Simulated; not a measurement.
# C2H4O: interaction energy of a dimer with the counterpoise correction, by script

How strongly do two molecules of C2H4O bind, and how much of that is basis error? The task is the interaction energy of a dimer with the counterpoise correction, for C2H4O. SMILES: C=CO.

Computed with the Python package of the program. Level of theory: r2SCAN+D3(BJ)/cc-pVDZ.

### 1 The structure

Bond lengths: C1–C2 1.275 Å, C2–O3 1.345 Å, C1–H4 1.070 Å, C1–H5 1.134 Å, C2–H6 1.091 Å, O3–H7 1.028 Å. Angles: C1–C2–O3 119.0°, C1–C2–H6 125.1°, O3–C2–H6 115.9°, C2–C1–H4 122.8°, C2–C1–H5 121.6°, H4–C1–H5 115.5°, C2–O3–H7 108.3°.

No structure file is read: the coordinates are typed or built in the script.

### 2 Script

Input file dimer_c2h4o.py:

```python
'''Binding of a C2H4O dimer at a trial geometry.'''

import dft as az

BASIS_SET = 'cc-pVDZ'
FUNCTIONAL = 'r2scan'
DISPERSION = 'd3bj'

FIRST = [
    ('C', (-0.8349, 0.2744, -0.4692)),
    ('C', (0.1647, 0.0576, 0.2923)),
    ('O', (1.0755, -0.8628, -0.0725)),
    ('H', (-0.9472, -0.1937, -1.4249)),
    ('H', (-1.6222, 1.0488, -0.2099)),
    ('H', (0.3546, 0.5681, 1.2377)),
    ('H', (1.8098, -0.8924, 0.6462)),
]
SECOND = [
    ('C', (-0.1398, 2.6678, -2.2046)),
    ('C', (0.2534, 3.2084, -1.1187)),
    ('O', (0.9523, 4.3564, -1.177)),
    ('H', (0.0, 3.124, -3.1625)),
    ('H', (-0.742, 1.7064, -2.2055)),
    ('H', (0.0658, 2.8143, -0.1187)),
    ('H', (1.1701, 4.6505, -0.2164)),
]

def energy(atoms, ghosts=()):
    molecule = az.Crystal.molecule()
    for symbol, xyz in atoms:
        molecule = molecule.atom(symbol, xyz)
    calc = (
        molecule.calculation()
        .basis(gaussian=BASIS_SET)
        .functional(FUNCTIONAL, dispersion=DISPERSION)
    )
    deck = calc.input()
    if ghosts:
        deck = deck.set(az.key.basis.gaussian.ghost_atoms, [{'symbol': s, 'position_ang': list(xyz)} for s, xyz in ghosts])
    return az.Session.from_dict(deck).plan().execute().report['free_energy_ev']

# ghost atoms carry the functions of the partner
both = energy(FIRST + SECOND)
alone = energy(FIRST) + energy(SECOND)
ghosted = energy(FIRST, SECOND) + energy(SECOND, FIRST)
print(f'dimer {both:.6f} eV')
print(f'interaction, uncorrected   {96.485332 * (both - alone):8.3f} kJ/mol')
print(f'interaction, counterpoise  {96.485332 * (both - ghosted):8.3f} kJ/mol')
print(f'basis-set superposition    {96.485332 * (alone - ghosted):8.3f} kJ/mol')
```

### 3 The run

The run is started by

```sh
python dimer_c2h4o.py
```

What it wrote:

```text
DeckWarning: the engine holds no damping parameters fitted to this dispersion correction and functional, so the run takes those fitted to r2scan beside the three-body term, which d3bj leaves out (hamiltonian.dispersion, under Limitations)
dimer -8365.683487 eV
interaction, uncorrected     11.331 kJ/mol
interaction, counterpoise    15.280 kJ/mol
basis-set superposition       3.949 kJ/mol
```

(Warnings from the package without file and line.)

Wall time 21 s (1 thread of Arm Neoverse V1, shared host); peak memory 0.24 GiB.

### 4 Run by run

One row for each of the 5 runs:

```tsv
run	system	ghost atoms	energy (eV)	SCF cycles	CPU time (s)
1	C4H8O2	not set	-8365.6835	18	7.3
2	C2H4O	not set	-4182.9006	15	1.9
3	C2H4O	not set	-4182.9003	15	1.9
4	C2H4O	a list of 7	-4182.9268	17	5.1
5	C2H4O	a list of 7	-4182.9151	15	4.8
```

Totals carry meaning only in balanced differences at one level of theory.

### 5 What came out

```
                        quantity          value
 interaction energy, uncorrected  11.331 kJ/mol
interaction energy, counterpoise  15.280 kJ/mol
                   runs compared              5
```

In words: The pair is unbound at this geometry and level. Uncorrected it is 11.331 kJ/mol, with the counterpoise correction 15.280 kJ/mol; the difference, 3.95 kJ/mol, is the superposition error. The pose is repulsive. The dimer is a generated trial pose of unrelaxed monomers, not a minimum, so the figure is no binding energy, and the basis set is small. A dispersion term here runs with damping parameters fitted for another variant or functional.
